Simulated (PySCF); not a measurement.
Mapped SMILES: `[CH3:1][C:2]([CH3:3])([CH3:4])[NH2:5]`; H(Xn) means a hydrogen on atom n.

Geometry: PBE0-D3(BJ)/def2-TZVP; GIAO shifts from PySCF 2.14.0 with density-fitted response routines, gas phase, non-relativistic, averaged over equivalent atoms.

At KT3/pcSseg-2 (334 basis functions, 55 s wall time on 1 thread of an Intel Xeon 6975P-C, shared host):
| atoms | δ (ppm) |
| --- | --- |
| C2 | 52.0 |
| C1/C3/C4 | 33.8 |
| N5 | 74.0 |
| H(C1)/H(C3)/H(C4) | 1.07 |
| H(N5) | 0.51 |

Scale: ¹³C (183.24 ppm) and ¹H (31.63 ppm) vs TMS; ¹⁵N (261.05 ppm) vs NH3 (reference shieldings calculated alike).

Task: Predict the values at B97-2/pcSseg-2 on the same geometry.

Result: 
| atoms | δ at B97-2/pcSseg-2 | change |
| --- | --- | --- |
| C2 | 50.9 | -1.1 |
| C1/C3/C4 | 34.7 | +0.9 |
| N5 | 71.6 | -2.4 |
| H(C1)/H(C3)/H(C4) | 1.07 | +0.00 |
| H(N5) | 0.50 | -0.01 |

Referencing at the same level of theory: ¹³C (185.38 ppm), ¹H (31.64 ppm) vs TMS; ¹⁵N (261.75 ppm) against NH3.

The largest change is at N5 (amine nitrogen). Cost: 334 basis functions, 51 s wall time on 1 thread of an Intel Xeon 6975P-C, shared host.

Experimental scales use liquid or dissolved standards, which lie at an offset from isolated NH3 (liquid NH3: subtract about 20 ppm).
